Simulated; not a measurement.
Geometry (Å), basis STO-3G:
```xyz
9

C     -0.01154    -0.76557     0.93697
C     -0.00055     0.59711     0.84099
C     -0.00225    -0.80264    -0.63845
C      0.00982     0.75689    -0.66431
H      0.00073     1.37850     1.61112
H     -0.88855    -1.26186    -1.10166
H      0.88250    -1.27539    -1.09089
H      0.90183     1.21523    -1.12950
H     -0.86937     1.22876    -1.14027
```

Output of a run of the program:

```
WARN dft: RAYON_NUM_THREADS=4 ignored (pool sized by the plan → 4); use --threads N
Functional definition: PBE0
integrals: 0.01 GiB planned
350 factors; integrals over basis functions are off by at most 4.5e-5 eV
mean field: 0.09 GiB planned
mean field evaluation 1: about -4163.5401 eV, gradient 2.9e1 eV
mean field evaluation 2: about -4162.5289 eV, gradient 3.4e1 eV
mean field evaluation 4: about -4166.1134 eV, gradient 1.3e0 eV
mean field evaluation 8: about -4166.0800 eV, gradient 1.1e-2 eV
mean field -4166.07997159 eV, -153.1006150854 hartree, gradient 5.1e-6 eV, S^2 0.000000; 0 other end points of the search recorded, 0 dependent functions left out
reference -4166.07998530 eV, -153.1006155895 hartree; 15, 15 occupied and 10, 10 virtual orbitals, 350 factors
Total energy: -4166.07998530 eV, -153.1006155895 hartree
```

Q: Write an input that produces this run.

A: One answer among several that fit: 
Input:
```yaml
crystal:
  periodic: [false, false, false]
  atoms:
    - {symbol: C, position_ang: [-0.01154166, -0.76556749, 0.93697059]}
    - {symbol: C, position_ang: [-0.00055164, 0.59711357, 0.84098915]}
    - {symbol: C, position_ang: [-0.00224906, -0.80264408, -0.63844868]}
    - {symbol: C, position_ang: [0.00981811, 0.75689114, -0.66431055]}
    - {symbol: H, position_ang: [0.00073468, 1.37849926, 1.61112035]}
    - {symbol: H, position_ang: [-0.88855296, -1.26186408, -1.10165642]}
    - {symbol: H, position_ang: [0.88250307, -1.27538941, -1.09089155]}
    - {symbol: H, position_ang: [0.90183037, 1.21523446, -1.12950488]}
    - {symbol: H, position_ang: [-0.86936967, 1.22876090, -1.14027063]}
basis:
  gaussian:
    orbitals: STO-3G
hamiltonian:
  xc: {name: PBE0}
total_charge: -1
```
